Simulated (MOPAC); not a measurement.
# C2H5N (ethanimine): RM1

Aim: the adiabatic ionisation energy of C2H5N (ethanimine) at RM1, from 2 runs. 

The calculation is run with MOPAC 23.2.5.

7 further runs of the same task are left out: 1 that didn't finish, 6 set aside as unsound or not needed.

## Step 1: The system as given

The species is C2H5N (8 atoms), meant as a singlet with charge 0. SMILES: `[H]/N=C\C`. All atoms were displaced at random from a relaxed shape. The run starts from this shape.

Bond lengths: C1–C2 1.491 Å, C2–N3 1.242 Å, C1–H4 1.086 Å, C1–H5 1.110 Å, C1–H6 1.111 Å, C2–H7 1.124 Å, N3–H8 1.004 Å. Angles: C1–C2–N3 129.6°, C1–C2–H7 113.2°, N3–C2–H7 117.2°, C2–C1–H4 111.9°, C2–C1–H5 110.7°, C2–C1–H6 111.3°, C2–N3–H8 108.8°, H4–C1–H5 107.1°, H4–C1–H6 107.0°, H5–C1–H6 108.7°.

## Step 2: A structure relaxation at RM1

Input file calc.mop:

```
RM1 EF DISP CYCLES=300 BONDS GNORM=0.05 PRECISE THREADS=1 AUX(PRECISION=6)
C2H5N

C     -0.466744     0.596589    -0.317192
C      0.645992    -0.189800     0.287103
N      0.687906    -1.390652     0.600733
H     -0.184550     1.031902    -1.271696
H     -1.349387    -0.050437    -0.502041
H     -0.773156     1.435375     0.343561
H      1.571945     0.421119     0.470196
H     -0.189973    -1.817436     0.365909
```

The run is started by

```bash
$ mopac calc.mop
```

calc.out:

```text
MOPAC v23.2.5
RM1 CALCULATION RESULTS
[...]
 *  GNORM      - EXIT WHEN GRADIENT NORM DROPS BELOW 0.050
[...]
           Empirical Formula: C2 H5 N  =     8 atoms
      MOLECULAR POINT GROUP   :   Cs
[...]
 CYCLE:     1 TIME:   0.008 TIME LEFT:  2.00D  GRAD.:   112.893 HEAT:  16.46197
[...]
 CYCLE:    20 TIME:   0.000 TIME LEFT:  2.00D  GRAD.:     0.042 HEAT:  12.98231
[...]
     SCF FIELD WAS ACHIEVED
[...]
                              SUM =         12.98231 KCAL/MOL = FINAL HEAT OF FORMATION
          TOTAL ENERGY            =       -531.08066 EV
          ELECTRONIC ENERGY       =      -1460.44268 EV
          CORE-CORE REPULSION     =        929.36202 EV
          COSMO AREA              =         86.30 SQUARE ANGSTROMS
          COSMO VOLUME            =         68.11 CUBIC ANGSTROMS
          GRADIENT NORM           =          0.04250          =       0.01502 PER ATOM
          IONIZATION POTENTIAL    =         10.199910 EV
          HOMO LUMO ENERGIES (EV) =        -10.200  1.360
          NO. OF FILLED LEVELS    =          9
          MOLECULAR WEIGHT        =         43.0682         POINT GROUP:  Cs
[...]
                             CARTESIAN COORDINATES
   1    C       -0.475554840     0.609112267    -0.322832978
   2    C        0.652697896    -0.170924668     0.282165391
   3    N        0.689753797    -1.404216253     0.602640652
   4    H       -0.176546194     1.060967978    -1.280355911
   5    H       -1.374716212     0.007938784    -0.522444549
   6    H       -0.784360453     1.433742545     0.336830915
   7    H        1.573118854     0.407612170     0.474253531
   8    H       -0.162238882    -1.947563364     0.427051690
           Empirical Formula: C2 H5 N  =     8 atoms
      MOLECULAR POINT GROUP   :   Cs
[...]
              NET ATOMIC CHARGES AND DIPOLE CONTRIBUTIONS
  ATOM NO.   TYPE          CHARGE      No. of ELECS.   s-Pop       p-Pop
    1          C          -0.244342        4.2443     1.16238     3.08196
    2          C           0.059580        3.9404     1.19573     2.74469
    3          N          -0.339268        5.3393     1.74020     3.59907
    4          H           0.083887        0.9161     0.91611
    5          H           0.075134        0.9249     0.92487
    6          H           0.084110        0.9159     0.91589
    7          H           0.121111        0.8789     0.87889
    8          H           0.159789        0.8402     0.84021
 DIPOLE           X         Y         Z       TOTAL
 POINT-CHG.    -0.473     1.276    -0.487     1.446
 HYBRID        -0.987     0.341    -0.444     1.134
 SUM           -1.459     1.617    -0.931     2.369
[...]
 * JOB ENDED NORMALLY *
[...]
```

It took 0.06 s on 1 thread of Arm Neoverse V1, shared host.

The path in brief:

| step | energy from the first frame kept (eV) | largest force (eV/Å) |
| --- | --- | --- |
| 0 | 0.0000 | 3.8601 |
| 1 | -0.0562 | 2.4650 |
| 2 | -0.1117 | 0.7438 |
| 3 | -0.1241 | 0.8076 |
| 4 | -0.1348 | 0.5284 |
| 5 | -0.1389 | 0.4171 |
| 6 | -0.1432 | 0.1914 |
| 7 | -0.1461 | 0.1641 |
| 8 | -0.1487 | 0.1123 |
| 9 | -0.1494 | 0.1731 |
| 10 | -0.1502 | 0.0673 |
| 11 | -0.1505 | 0.0360 |
| 12 | -0.1508 | 0.0292 |
| 13 | -0.1508 | 0.0235 |
| 14 | -0.1509 | 0.0116 |
| 15 | -0.1509 | 0.0062 |
| 16 | -0.1509 | 0.0031 |
| 17 | -0.1509 | 0.0018 |
| 18 | -0.1509 | 0.0010 |
| 19 | -0.1509 | 0.0009 |

After the run. Bond lengths: C1–C2 1.499 Å, C2–N3 1.275 Å, C1–H4 1.100 Å, C1–H5 1.100 Å, C1–H6 1.100 Å, C2–H7 1.104 Å, N3–H8 1.026 Å. Angles: C1–C2–N3 128.8°, C1–C2–H7 115.2°, N3–C2–H7 116.0°, C2–C1–H4 111.1°, C2–C1–H5 113.8°, C2–C1–H6 111.1°, C2–N3–H8 116.4°, H4–C1–H5 106.8°, H4–C1–H6 106.9°, H5–C1–H6 106.8°.

## Step 3: The doublet cation: a geometry optimisation at RM1

Input file run.mop:

```
RM1 DISP GNORM=0.05 CHARGE=1 CYCLES=300 DOUBLET AUX(PRECISION=9) THREADS=1
RM1 optimise

C     -0.475555 +1     0.609112 +1    -0.322833 +1
C      0.652698 +1    -0.170925 +1     0.282165 +1
N      0.689754 +1    -1.404216 +1     0.602641 +1
H     -0.176546 +1     1.060968 +1    -1.280356 +1
H     -1.374716 +1     0.007939 +1    -0.522445 +1
H     -0.784360 +1     1.433743 +1     0.336831 +1
H      1.573119 +1     0.407612 +1     0.474254 +1
H     -0.162239 +1    -1.947563 +1     0.427052 +1
```

The run is started by

```bash
$ mopac run.mop
```

run.out (excerpt; [...] marks lines left out):

```text
MOPAC v23.2.5
RM1 CALCULATION RESULTS
[...]
 *  GNORM      - EXIT WHEN GRADIENT NORM DROPS BELOW 0.050
[...]
           Empirical Formula: C2 H5 N  =     8 atoms
      MOLECULAR POINT GROUP   :   Cs
[...]
 CYCLE:     1 TIME:   0.008 TIME LEFT:  2.00D  GRAD.:   122.063 HEAT:  230.1649
[...]
 CYCLE:    45 TIME:   0.000 TIME LEFT:  2.00D  GRAD.:     0.035 HEAT:  213.4470
[...]
     SCF FIELD WAS ACHIEVED
[...]
                              SUM =        213.44696 KCAL/MOL = FINAL HEAT OF FORMATION
          TOTAL ENERGY            =       -522.38769 EV
          ELECTRONIC ENERGY       =      -1449.41979 EV
          CORE-CORE REPULSION     =        927.03210 EV
          COSMO AREA              =         85.94 SQUARE ANGSTROMS
          COSMO VOLUME            =         67.18 CUBIC ANGSTROMS
          GRADIENT NORM           =          0.03523          =       0.01245 PER ATOM
          IONIZATION POTENTIAL    =         18.245075 EV
          ALPHA SOMO LUMO (EV)    =        -18.485 -6.129
          BETA  SOMO LUMO (EV)    =        -18.245 -7.266
          NO. OF ALPHA ELECTRONS  =          9
          NO. OF BETA  ELECTRONS  =          8
          MOLECULAR WEIGHT        =         43.0682         POINT GROUP:  Cs
[...]
                             CARTESIAN COORDINATES
[...]
              NET ATOMIC CHARGES AND DIPOLE CONTRIBUTIONS
  ATOM NO.   TYPE          CHARGE      No. of ELECS.   s-Pop       p-Pop
    1          C          -0.234923        4.2349     1.16587     3.06905
    2          C           0.227213        3.7728     1.21686     2.55592
    3          N          -0.073838        5.0738     1.53912     3.53472
    4          H           0.165465        0.8345     0.83453
    5          H           0.142712        0.8573     0.85729
    6          H           0.165329        0.8347     0.83467
    7          H           0.237670        0.7623     0.76233
    8          H           0.370372        0.6296     0.62963
 DIPOLE           X         Y         Z       TOTAL
 POINT-CHG.     0.478    -0.589     0.320     0.823
 HYBRID         0.042    -0.556     0.150     0.578
 SUM            0.520    -1.146     0.470     1.343
[...]
                    (S**2)  =    0.815608
[...]
 * JOB ENDED NORMALLY *
[...]
```

Wall time 0.1 s (1 thread of Arm Neoverse V1, shared host).

Steps, from the record of the run:

| step | energy from the first frame kept (eV) | largest force (eV/Å) |
| --- | --- | --- |
| 0 | 0.0000 | 4.2101 |
| 2 | -0.3649 | 4.4322 |
| 4 | -0.5772 | 1.5231 |
| 6 | -0.6202 | 0.8435 |
| 8 | -0.6636 | 0.3868 |
| 10 | -0.7061 | 0.2232 |
| 12 | -0.7174 | 0.1204 |
| 14 | -0.7232 | 0.0964 |
| 16 | -0.7243 | 0.0313 |
| 18 | -0.7245 | 0.0119 |
| 20 | -0.7245 | 0.0048 |
| 22 | -0.7246 | 0.0071 |
| 24 | -0.7246 | 0.0185 |
| 26 | -0.7247 | 0.0159 |
| 28 | -0.7245 | 0.0300 |
| 30 | -0.7249 | 0.0128 |
| 32 | -0.7249 | 0.0086 |
| 34 | -0.7249 | 0.0078 |
| 36 | -0.7249 | 0.0105 |
| 38 | -0.7249 | 0.0100 |
| 40 | -0.7250 | 0.0044 |
| 42 | -0.7250 | 0.0032 |
| 44 | -0.7250 | 0.0010 |

After the run. Bond lengths: C1–C2 1.496 Å, C2–N3 1.249 Å, C1–H4 1.107 Å, C1–H5 1.103 Å, C1–H6 1.107 Å, C2–H7 1.124 Å, N3–H8 1.008 Å. Angles: C1–C2–N3 126.1°, C1–C2–H7 118.7°, N3–C2–H7 115.3°, C2–C1–H4 110.0°, C2–C1–H5 114.8°, C2–C1–H6 110.1°, C2–N3–H8 158.3°, H4–C1–H5 107.4°, H4–C1–H6 106.7°, H5–C1–H6 107.4°.

## Step 4: What came out

Level: RM1.

| quantity | value |
| --- | --- |
| run 1, RM1: total energy at the end | -19.51685 Eh |
| run 1, RM1: dipole moment | 2.37 D |
| run 1, RM1: HOMO energy | -10.20 eV |
| run 1, RM1: LUMO energy | 1.36 eV |
| run 1, RM1: HOMO–LUMO gap | 11.56 eV |
| run 1, RM1: heat of formation | 13.0 kcal/mol |
| doublet cation: total energy at the end | -19.19739 Eh |
| doublet cation: HOMO energy (over α and β) | -18.25 eV |
| doublet cation: LUMO energy (over α and β) | -7.27 eV |
| doublet cation: heat of formation | 213.4 kcal/mol |
| doublet cation: ⟨S²⟩ | 0.816 |
| adiabatic ionisation energy (to the doublet cation, no zero-point term) | 8.693 eV |

What this shows: The adiabatic ionisation energy (to the doublet cation, no zero-point term) is 8.69 eV (839 kJ/mol). The optimisation (run 1, RM1) took 19 steps and changed the energy by -0.151 eV. The optimisation (doublet cation) took 44 steps and changed the energy by -0.725 eV.
